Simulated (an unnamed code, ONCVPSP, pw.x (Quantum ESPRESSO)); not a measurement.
pw.x on fcc Ra: one setting changed

Potential: optimised norm-conserving Vanderbilt (ONCV), ONCVPSP 4.0.1.1 (patched build), PBE; core [Xe] 4f14 5d10, reference 6s2 6p6 7s2; waves: 6s+7s: rc 2.45 bohr, ncon 4, nbas 8, qcut 4.5 1/bohr, 3 projectors, debl 1.6 Ha; 6p: rc 2.65 bohr, ncon 4, nbas 8, qcut 4.4 1/bohr, 2 projectors, debl 2.5 Ha; d scattering state at 0.4 Ha: rc 2.45 bohr, ncon 4, nbas 7, qcut 4.7 1/bohr, local; local part: the d channel; core correction: Teter function, fcfact 3.75, rcfact 1.4. In the d channel the program set the typed energies aside and used 0.050 Ha.

The reference run (k-mesh 9³, cutoffs 50/200 Ry, Fermi–Dirac 0.01 Ry, mixing_beta 0.4, conv_thr 1e-9, no spin) gives 0.44 GPa at 68.232 Å³/atom, where all-electron LAPW gives 0.38 GPa. This run, with its own iteration cap, changes mixing_ndim to 16.

```
&control
  calculation='scf', prefix='x', pseudo_dir='./', outdir='./tmp', tstress=.true., disk_io='none'
/
&system
  ibrav=0, nat=1, ntyp=1, ecutwfc=50, ecutrho=200, nbnd=12,
  occupations='smearing', smearing='fd', degauss=0.01
/
&electrons
  conv_thr=1e-09, mixing_beta=0.4, electron_maxstep=50, mixing_ndim=16
/
ATOMIC_SPECIES
Ra 1.0 Ra.UPF
CELL_PARAMETERS angstrom
  0.00000000 3.24329188 3.24329188
  3.24329188 0.00000000 3.24329188
  3.24329188 3.24329188 0.00000000
ATOMIC_POSITIONS crystal
Ra 0.0000 0.0000 0.0000
K_POINTS automatic
9 9 9 0 0 0
```

```bash
pw.x < Ra.scf.in > Ra.scf.out
```

How does the run end?

It converges in 7 iterations; the free energy moves by +0.0 meV/atom and the pressure by +0.00 GPa. The result is that of the reference run.

```
Message from routine setup:
     using ibrav=0 with symmetry is DISCOURAGED, use correct ibrav instead
     lattice parameter (alat)  =       8.6676  a.u.
     unit-cell volume          =     460.4524 (a.u.)^3
     number of electrons       =        10.00
     number of Kohn-Sham states=           12
     kinetic-energy cutoff     =      50.0000  Ry
     charge density cutoff     =     200.0000  Ry
     scf convergence threshold =      1.0E-09
     Exchange-correlation= PBE
     number of k points=    35  Fermi-Dirac smearing, width (Ry)=  0.0100
     iteration #  1     ecut=    50.00 Ry     beta= 0.40
     total energy              =     -53.65494402 Ry
     estimated scf accuracy    <       0.00125070 Ry
     iteration #  2     ecut=    50.00 Ry     beta= 0.40
     total energy              =     -53.65498703 Ry
     estimated scf accuracy    <       0.00025799 Ry
     iteration #  3     ecut=    50.00 Ry     beta= 0.40
     total energy              =     -53.65503389 Ry
     estimated scf accuracy    <       0.00001669 Ry
     iteration #  4     ecut=    50.00 Ry     beta= 0.40
     total energy              =     -53.65503527 Ry
     estimated scf accuracy    <       0.00000039 Ry
     iteration #  5     ecut=    50.00 Ry     beta= 0.40
     total energy              =     -53.65503535 Ry
     estimated scf accuracy    <       0.00000002 Ry
     iteration #  6     ecut=    50.00 Ry     beta= 0.40
     total energy              =     -53.65503536 Ry
     estimated scf accuracy    <          8.9E-09 Ry
     iteration #  7     ecut=    50.00 Ry     beta= 0.40
     the Fermi energy is     6.2171 ev
!    total energy              =     -53.65503536 Ry
     estimated scf accuracy    <          5.9E-10 Ry
     smearing contrib. (-TS)   =      -0.00589642 Ry
     The total energy is F=E-TS. E is the sum of the following terms:
     one-electron contribution =     -10.52072359 Ry
     hartree contribution      =       7.41119648 Ry
     xc contribution           =     -13.13618628 Ry
     ewald contribution        =     -37.40342555 Ry
     convergence has been achieved in   7 iterations
          total   stress  (Ry/bohr**3)                   (kbar)     P=        4.40
     Message from routine punch:
     Nothing written, as per user request (disk_io='none')
```

The run took about 23 s on one core of a shared host (Neoverse-N1, 64 threads, 124 GiB, load 52).

The version of Quantum ESPRESSO was 7.5.
